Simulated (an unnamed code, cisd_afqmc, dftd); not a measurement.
Species: C$_{2}$H$_{3}$S, charge 0, doublet. C2H3S (SMILES [CH]1CS1, doublet).
B3LYP-D3(BJ)/def2-TZVP minimum from the unnamed code:
```xyz
6

C      0.0474    -0.7340    -0.7608
S     -0.0518    -0.0564     0.8225
C     -0.0222     0.7126    -0.8693
H      0.7760    -1.4417    -1.1277
H      0.8631     1.2990    -1.0997
H     -0.9618     1.1741    -1.1517
```
Charge 0, spin multiplicity 2.

Wanted: enthalpy of formation at 298 K (by atomisation, with harmonic B3LYP-D3(BJ) thermal terms and the atoms' measured values of the G2/97 table; no spin-orbit terms), in kJ/mol. UHF or UKS for unpaired electrons; spin-orbit terms are left out. Correlated methods leave the cores frozen. Rows without X2C or -DK are non-relativistic. AFQMC is phaseless with a CISD trial state; ± is one standard error, without the phaseless bias. Outlying blocks are dropped, and bars are widened where a walk drifts. Over all cases where full CI ran beside it in this data, AFQMC minus full CI had a median of +0.1 mEh and passed +0.4 mEh in a tenth of the cases. CBS(X,Y): correlation extrapolated as X^-3, Hartree-Fock from the larger set (Q,5: extrapolated as (X+1)exp(-9√X)). A bracket is a step between two methods taken in the basis named. Functionals run without relativity, which enters their misses. Double hybrids freeze cores in their MP2 part. 'core' is core correlation in cc-pwCVTZ (1s frozen past Ne), 'X2C' scalar relativity in cc-pVTZ-DK, both at CCSD(T). For partners of very few electrons the exact lower level stands in for a higher one.

```json
[
 {"level": "HF/cc-pV(D+d)Z", "program": "unnamed code", "enthalpy of formation at 298 K (kJ/mol)": "949.2", "difference against the last row": "671.8"},
 {"level": "r2SCAN-D3(BJ)/def2-TZVPD", "program": "unnamed code + dftd3", "enthalpy of formation at 298 K (kJ/mol)": "248.3", "difference against the last row": "-29.1"},
 {"level": "r2SCAN-D4/def2-TZVPD", "program": "unnamed code + dftd4", "enthalpy of formation at 298 K (kJ/mol)": "248.8", "difference against the last row": "-28.6"},
 {"level": "r2SCAN/def2-TZVPD", "program": "unnamed code", "enthalpy of formation at 298 K (kJ/mol)": "250.8", "difference against the last row": "-26.6"},
 {"level": "CAM-B3LYP-D4/def2-TZVPD", "program": "unnamed code + dftd4", "enthalpy of formation at 298 K (kJ/mol)": "284.3", "difference against the last row": "6.9"},
 {"level": "CAM-B3LYP/def2-TZVPD", "program": "unnamed code", "enthalpy of formation at 298 K (kJ/mol)": "292.0", "difference against the last row": "14.6"},
 {"level": "B2PLYP/def2-TZVPD", "program": "unnamed code", "enthalpy of formation at 298 K (kJ/mol)": "311.0", "difference against the last row": "33.6"},
 {"level": "MP2/CBS(cc-pV(T+d)Z,cc-pV(Q+d)Z)", "program": "unnamed code", "enthalpy of formation at 298 K (kJ/mol)": "247.5", "difference against the last row": "-29.9"},
 {"level": "CCSD/aug-cc-pV(D+d)Z", "program": "unnamed code", "enthalpy of formation at 298 K (kJ/mol)": "489.9", "difference against the last row": "212.5"},
 {"level": "CCSD(T)/cc-pV(T+d)Z", "program": "unnamed code", "enthalpy of formation at 298 K (kJ/mol)": "352.8", "difference against the last row": "75.4"},
 {"level": "CCSD(T)/CBS(cc-pV(Q+d)Z,cc-pV(5+d)Z) + core + X2C", "program": "unnamed code", "enthalpy of formation at 298 K (kJ/mol)": "280.4", "difference against the last row": "3.0"},
 {"level": "CCSDT(Q)/aug-cc-pV(D+d)Z", "program": "unnamed code", "enthalpy of formation at 298 K (kJ/mol)": "451.0", "difference against the last row": "173.6"},
 {"level": "CCSDT(Q)/cc-pV(D+d)Z", "program": "unnamed code", "enthalpy of formation at 298 K (kJ/mol)": "470.1", "difference against the last row": "192.7"},
 {"level": "AFQMC/CISD/cc-pV(D+d)Z", "program": "cisd_afqmc", "enthalpy of formation at 298 K (kJ/mol)": "469.0 ± 1.2", "difference against the last row": "191.6"},
 {"level": "CCSD(T)/CBS(cc-pV(Q+d)Z,cc-pV(5+d)Z) + [AFQMC/CISD - CCSD(T)]/cc-pV(D+d)Z + core + X2C", "program": "unnamed code + cisd_afqmc", "enthalpy of formation at 298 K (kJ/mol)": "276.3 ± 1.2", "difference against the last row": "-1.1"},
 {"level": "CCSD(T)/CBS(cc-pV(Q+d)Z,cc-pV(5+d)Z) + [CCSDT(Q) - CCSD(T)]/cc-pV(D+d)Z + core + X2C", "program": "unnamed code", "enthalpy of formation at 298 K (kJ/mol)": "277.4", "difference against the last row": "0.0"}
]
```
